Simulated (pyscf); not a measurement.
F–SiH₂–F (SMILES F[SiH2]F) + NH₃ (SMILES N) -> HF (SMILES F) + H₂N–SiH₂–F (SMILES N[SiH2]F) (four-centre exchange; singlet surface; F–Si, H–N broken, F–H, N–Si formed). Structures and frequencies: ωB97X-D3(BJ)/def2-SVP in PySCF. MP2 and CC: frozen core, UHF for open shells. ΔMP2 is the change of the MP2 total energy from the triple- to the quadruple-zeta basis. Energies in kJ/mol from the separated reactants.

```
level                             barrier  reaction energy
--------------------------------  -------  ---------------
ωB97X-D3(BJ)/def2-TZVP                [?]            +77.6
PBE0-D3(BJ)/def2-TZVP                80.6            +75.5
ωB97M-D3(BJ)/def2-TZVP               93.0            +80.2
HF/def2-TZVP                        168.1            +90.3
CCSD/def2-TZVPP                     115.1            +79.8
CCSD(T)/def2-TZVPP                  105.2            +78.8
CCSD(T)/def2-TZVPP + ΔMP2(QZVPP)      [?]              [?]
```

Problem. Some entries are withheld; supply them.

Solution. 
- ωB97X-D3(BJ)/def2-TZVP, barrier: 90.1
- CCSD(T)/def2-TZVPP + ΔMP2(QZVPP), barrier: 106.2
- CCSD(T)/def2-TZVPP + ΔMP2(QZVPP), reaction energy: +78.2

Of the functionals in the table, ωB97M-D3(BJ) is closest to CCSD(T)/def2-TZVPP + ΔMP2(QZVPP) in the barrier (13.2 kJ/mol apart) and PBE0-D3(BJ) least close (25.6 kJ/mol); that level has limits of its own. On the reactant side the descent ends in an adduct with a N–Si contact, 5.3 kJ/mol over the separated species and 84.8 kJ/mol under the saddle in ωB97X-D3(BJ)/def2-TZVP single points. With def2-SVP, in which it was relaxed, the adduct lies below the separated species, so these numbers don't settle whether it is bound. On the product side the descent ends in a bound adduct, 36.1 kJ/mol under the separated species and 48.7 kJ/mol under the saddle at ωB97X-D3(BJ)/def2-TZVP. What is counted as formed (N–Si) is already present as a longer contact in the reactant adduct; forming that adduct is a step of its own. This is the saddle that the search found; another between the same sides may lie lower. The CCSD(T) − MP2 part came from the unnamed code, without density fitting, on the same reference.
